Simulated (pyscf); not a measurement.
:HSi–AsH₂ [singlet] + H₂O -> HO–Si:–AsH₂ [singlet] + H₂, a four-centre exchange (singlet surface; H–Si, H–O broken, O–Si, H–H formed). Single points on ωB97X-D3(BJ)/def2-SVP structures (PySCF, gas phase). Energies in eV from the separated reactants.

Small-basis levels: PySCF, no dispersion term, spherical d functions. 

**Question.** Quick HF/3-21G single points give ΔE‡ = 0.85 eV and ΔE = -1.26 eV. What does ωB97M-D3(BJ)/def2-TZVP give, and how far is the quick result from it?

**Answer.** ωB97M-D3(BJ)/def2-TZVP gives ΔE‡ = 0.28 eV and ΔE = -1.18 eV. HF/3-21G lies 0.57 eV over it in the barrier and 0.08 eV under it in the reaction energy, so on this step it does not hold to within 0.13 eV. ωB97M-D3(BJ)/def2-TZVP has limits of its own. On the reactant side the descent ends in an adduct with a O–Si contact, 0.74 eV under the separated species and 1.02 eV under the saddle at ωB97X-D3(BJ)/def2-TZVP. What is counted as formed (O–Si) is already present as a longer contact in the reactant adduct; forming that adduct is a step of its own. At the saddle there is also a short H–Si contact that neither side keeps. :HSi–AsH₂ [singlet] lies 0.73 eV over its isomer H₂Si=AsH (electronic energy, ωB97M-D3(BJ)/def2-TZVP). HO–Si:–AsH₂ [singlet] lies 0.34 eV over its isomer HO–SiH=AsH (electronic energy, ωB97M-D3(BJ)/def2-TZVP). One saddle was located; it need not be the lowest between these sides. In the def2 sets elements up to Kr have no core potential.
